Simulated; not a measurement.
System: HO2, charge 0, doublet. HO2 (SMILES [O]O, doublet).
wB97X-D3(BJ)/def2-SVP geometry:
```xyz
3

O      0.6816     0.1582     0.1143
O     -0.5962    -0.0706    -0.0189
H     -0.6828    -0.7001    -0.7624
```
Charge 0, spin multiplicity 2.

Hartree-Fock and MP2 correlation energies in hartree. Open shells are spin-unrestricted; no spin-orbit coupling. Cores are frozen in correlated methods. No relativity.

| basis | X | E(HF) | E(corr, MP2) |
|---|---|---|---|
| cc-pVTZ | 3 | -150.23697 | -0.44265 |
| cc-pVQZ | 4 | -150.24912 | -0.47911 |
| cc-pV5Z | 5 | -150.25238 | withheld |

### Question
Fit E(corr) = E∞ + A/X³ to X = 3 and 4, predict X = 5, and compare with the run.

### Answer
A = (-0.44265 - (-0.47911))/(1/27 - 1/64) = 1.7028; E∞ = -0.47911 - A/64 = -0.50572; at X = 5, E∞ + A/125 = -0.49209. The run gave -0.49431, 2.22 mEh below the prediction. The same form on X = 4 and 5 gives E∞ = -0.51026, 4.54 mEh below the first estimate.
